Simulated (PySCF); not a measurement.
**One shape, several levels: C4H6S (SMILES C1=CCSC1)**

We compute a comparison of 6 runs (HF/STO-3G, HF/3-21G, HF/cc-pVDZ, HF/def2-SVP, B3LYP/6-31G*, PBE0/def2-SVP) of C4H6S. Input form: a Python script.

The results are computed with PySCF 2.14.0.

### Step 1. Starting point

C4H6S: 11 atoms, total charge 0, spin state singlet. SMILES: `C1=CCSC1`. Geometry: relaxed at PBE0-D4/def2-TZVP. This is one conformer, not always the lowest.

Bond lengths: C1–C2 1.324 Å, C2–C3 1.492 Å, C3–S4 1.820 Å, C1–C5 1.492 Å, S4–C5 1.820 Å, C1–H6 1.085 Å, C2–H7 1.085 Å, C3–H8 1.094 Å, C3–H9 1.094 Å, C5–H10 1.094 Å, C5–H11 1.094 Å. Some angles: C1–C2–C3 117.0°, C2–C1–C5 117.0°, C2–C3–S4 105.6°, C3–S4–C5 94.7°, C1–C5–S4 105.6°, C1–C2–H7 123.1°, C3–C2–H7 119.9°, C2–C1–H6 123.1°, C5–C1–H6 119.9°, C2–C3–H8 111.7°.

### Step 2. Energy and gradient at HF/STO-3G (run 1)

job.py reads:

```python
import pyscf.grad
from pyscf import gto

mol = gto.M(
    atom='''
C      0.296770     1.008890    -0.199060
C      0.410020     0.329960     0.931960
C     -0.090630    -1.075180     0.931040
S     -0.722310    -1.370020    -0.750060
C     -0.319610     0.297940    -1.356520
H      0.627710     2.036170    -0.309910
H      0.842390     0.748930     1.834540
H      0.705260    -1.789120     1.163490
H     -0.890310    -1.220880     1.663500
H      0.368070     0.232880    -2.205080
H     -1.227380     0.800440    -1.703890
''',
    verbose=4,
    max_memory=1860,
    basis='sto-3g',
)

hf = mol.RHF()
hf.conv_tol = 1e-10
hf.kernel()
if not hf.converged:
    hf = hf.newton().run(hf.mo_coeff, hf.mo_occ)

energy = hf.e_tot
print('Final energy', energy)
grad = hf.Gradients().kernel()
hf.analyze()
```

Launch:

```sh
$ OMP_NUM_THREADS=1 python job.py
```

The program printed:

```text
PySCF version 2.14.0

[... 75 lines left out ...]
Total Energy =                        -546.275715666966676
[... 9 lines left out ...]
MO #3   energy= -11.0464331482202  occ= 2
[... 7 lines left out ...]
MO #11  energy= -0.929893349699237 occ= 2
[... 7 lines left out ...]
MO #19  energy= -0.463874956428322 occ= 2
[... 7 lines left out ...]
MO #27  energy= 0.640737375903822  occ= 0
[... 7 lines left out ...]
MO #35  energy= 1.04573940238998   occ= 0
[... 49 lines left out ...]
Dipole moment(X, Y, Z, Debye):  0.41686,  0.79115,  0.43317
```

It took 2.2 s on 1 thread of Arm Neoverse V1, shared host; peak memory 0.12 GiB.

### Step 3. Energy and forces at HF/3-21G (run 2)

run.py reads:

```python
# 2,5-dihydrothiophene
from pyscf import gto

molecule = gto.M(
    atom='''
C    0.296770   1.008890  -0.199060
C    0.410020   0.329960   0.931960
C   -0.090630  -1.075180   0.931040
S   -0.722310  -1.370020  -0.750060
C   -0.319610   0.297940  -1.356520
H    0.627710   2.036170  -0.309910
H    0.842390   0.748930   1.834540
H    0.705260  -1.789120   1.163490
H   -0.890310  -1.220880   1.663500
H    0.368070   0.232880  -2.205080
H   -1.227380   0.800440  -1.703890
''',
    max_memory=1860,
    verbose=4,
    basis='3-21g',
)

mf = molecule.RHF()
mf.conv_tol = 1e-10
mf.kernel()
if not mf.converged:
    mf = mf.newton().run(mf.mo_coeff, mf.mo_occ)

e_tot = mf.e_tot
print('E(%s) = %.9f' % ('HF', e_tot))
grad = mf.nuc_grad_method().kernel()
dip = mf.dip_moment()
pop, q = mf.mulliken_pop()
```

Launch:

```sh
$ OMP_NUM_THREADS=1 python run.py
```

The program printed:

```text
PySCF version 2.14.0

[... 63 lines left out ...]
converged SCF energy = -549.641187256894
[... 12 lines left out ...]
Dipole moment(X, Y, Z, Debye):  0.97371,  1.84764,  1.01161
[... 73 lines left out ...]
charge of   10H =      0.25791
```

Wall time 2.5 s (1 thread of Arm Neoverse V1, shared host); peak memory 0.13 GiB.

Runs 3 to 4 aren't shown in full; the table further down has their settings and results.

### Step 4. Energy and gradient at B3LYP/6-31G(d) (spherical functions) (run 5)

job.py reads:

```python
import pyscf.grad
from pyscf import gto, dft

system = gto.M(
    atom='''
C    0.296770   1.008890  -0.199060
C    0.410020   0.329960   0.931960
C   -0.090630  -1.075180   0.931040
S   -0.722310  -1.370020  -0.750060
C   -0.319610   0.297940  -1.356520
H    0.627710   2.036170  -0.309910
H    0.842390   0.748930   1.834540
H    0.705260  -1.789120   1.163490
H   -0.890310  -1.220880   1.663500
H    0.368070   0.232880  -2.205080
H   -1.227380   0.800440  -1.703890
''',
    basis='6-31g*',
    verbose=3,
    charge=0,
    max_memory=1860,
)

myscf = dft.RKS(system)
myscf.xc = 'b3lyp'
myscf.conv_tol = 1e-10
myscf.grids.level = 5
myscf.kernel()
if not myscf.converged:
    myscf = myscf.newton().run(myscf.mo_coeff, myscf.mo_occ)

etot = myscf.e_tot
print('E = %.10f Eh' % etot)
grad = myscf.Gradients().kernel()
dip = myscf.dip_moment()
pop, q = myscf.mulliken_pop()
```

Launch:

```sh
$ OMP_NUM_THREADS=1 python job.py
```

The program printed:

```text
converged SCF energy = -554.197417071044
[... 9 lines left out ...]
Dipole moment(X, Y, Z, Debye):  0.82920,  1.57347,  0.86151
[... 98 lines left out ...]
charge of   10H =      0.18028
```

It took 39 s on 1 thread of Arm Neoverse V1, shared host; peak memory 0.88 GiB.

### Step 5. Energy and gradient at PBE0/def2-SVP (run 6)

input.py reads:

```python
from pyscf import gto, dft

mol = gto.Mole()
mol.atom = '''
C      0.296770     1.008890    -0.199060
C      0.410020     0.329960     0.931960
C     -0.090630    -1.075180     0.931040
S     -0.722310    -1.370020    -0.750060
C     -0.319610     0.297940    -1.356520
H      0.627710     2.036170    -0.309910
H      0.842390     0.748930     1.834540
H      0.705260    -1.789120     1.163490
H     -0.890310    -1.220880     1.663500
H      0.368070     0.232880    -2.205080
H     -1.227380     0.800440    -1.703890
'''
mol.max_memory = 1860
mol.basis = 'def2-svp'
mol.charge = 0
mol.verbose = 3
mol.build()

mf = dft.RKS(mol)
mf.xc = 'pbe0'
mf.grids.level = 5
mf.conv_tol = 1e-10
mf.kernel()
if not mf.converged:
    mf = mf.newton().run(mf.mo_coeff, mf.mo_occ)

energy = mf.e_tot
print('E = %.10f Eh' % energy)
grad = mf.nuc_grad_method().kernel()
dip = mf.dip_moment()
pop, q = mf.mulliken_pop()
```

Launch:

```sh
$ OMP_NUM_THREADS=1 python input.py
```

The program printed:

```text
converged SCF energy = -553.639018968853
[... 9 lines left out ...]
Dipole moment(X, Y, Z, Debye):  0.76648,  1.45449,  0.79636
[... 116 lines left out ...]
charge of   10H =      0.08681
```

It took 47 s on 1 thread of Arm Neoverse V1, shared host; peak memory 1.1 GiB.

### Step 6. The series

```tsv
run	level	integration grid	energy (Eh)	dipole moment (D)	HOMO energy (eV)	LUMO energy (eV)	wall time
1	HF/STO-3G	–	-546.275716	0.99	-6.53	8.50	2.2 s
2	HF/3-21G	–	-549.641187	2.32	-8.97	4.75	2.5 s
3	HF/cc-pVDZ	–	-552.485041	1.94	-8.91	4.62	14 s
4	HF/def2-SVP	–	-552.230886	1.95	-8.94	4.52	10 s
5	B3LYP/6-31G* (spherical functions)	5	-554.197417	1.98	-5.78	0.50	39 s
6	PBE0/def2-SVP	5	-553.639019	1.83	-6.04	0.42	47 s
```

### Step 7. Summary of results

```
                       quantity          value
            run 6: total energy  -553.63902 Eh
           run 6: dipole moment         1.83 D
             run 6: HOMO energy       -6.04 eV
             run 6: LUMO energy        0.42 eV
           run 6: HOMO–LUMO gap        6.46 eV
run 6: largest force on an atom     0.391 eV/Å
```

The dipole moment (its size) runs from 0.99 D (HF/STO-3G) to 2.32 D (HF/3-21G). The HOMO–LUMO gap runs from 6.27 eV (B3LYP/6-31G*) to 15.02 eV (HF/STO-3G). The two ends differ in method and basis. Totals of different functionals can't be ranked against each other. In run 1 the basis is minimal, so the values are rough. All runs together took 1.9 min, the longest 47 s.
